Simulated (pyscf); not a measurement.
**Four-centre exchange: `[O]=[Cr](=[O])([OH])[OH]` + `[H][H]` → `[O]=[CrH](=[O])[OH]` + `[OH2]`**

Gas phase, singlet surface, charge 0. Bonds broken: Cr1–O2, H8–H9. Bonds formed: Cr1–H8, O2–H9. PySCF, gas phase, ωB97X-D3(BJ)/def2-SVP geometries.

Transition state (Å):

```xyz
9

Cr    -0.3707     0.1839     0.2049
O      0.3701     1.8062     1.0635
O      0.8803    -0.6800     0.0667
O     -0.6806     0.8713    -1.1270
O     -1.7576    -0.8916     0.4125
H      1.3375     1.7739     1.0079
H     -2.1778    -1.0765    -0.4403
H     -0.7449     0.2393     2.0022
H     -0.1694     1.0085     1.8874
```

One imaginary mode, 1328i cm⁻¹; descent along it reached the two sides named.

```csv
bond,change,reactant side (Å),saddle,product side
Cr1–O2,breaks,1.729,1.979,3.2
H8–H9,breaks,0.761,0.968,2.9
Cr1–H8,forms,3.1,1.837,1.535
O2–H9,forms,3.3,1.267,0.967
```

Electronic energies relative to the separated reactants (kcal/mol):

```tsv
level	barrier	reaction energy	reverse barrier
ωB97X-D3(BJ)/def2-TZVP	41.9	+9.8	32.2
PBE/def2-TZVP	37.2	+15.4	21.8
r²SCAN/def2-TZVP	39.5	+17.3	22.2
B3LYP-D3(BJ)/def2-TZVP	41.5	+12.4	29.1
PBE0-D3(BJ)/def2-TZVP	39.1	+10.6	28.4
M06-2X/def2-TZVP	43.7	+7.8	35.9
ωB97M-D3(BJ)/def2-TZVP	41.3	+7.0	34.3
HF/def2-TZVP	59.2	-2.9	62.0
```

With ωB97M-D3(BJ)/def2-TZVP energies and thermal terms (ideal gas, 1 atm, RRHO with modes under 100 cm⁻¹ raised to 100, one conformer, R ln 2 for chiral ones without a mode under 150 cm⁻¹), in kcal/mol:

| T (K) | ΔH‡ | ΔG‡ | ΔH | ΔG |
|---|---|---|---|---|
| 298 | 42.0 | 50.1 | +9.6 | +6.6 |
| 600 | 41.1 | 58.7 | +8.5 | +4.0 |
| 900 | 40.9 | 67.5 | +7.5 | +2.0 |
| 1200 | 41.0 | 76.4 | +6.8 | +0.2 |

At the saddle there is also a short Cr–H contact that neither side keeps. One saddle was located; it need not be the lowest between these sides.
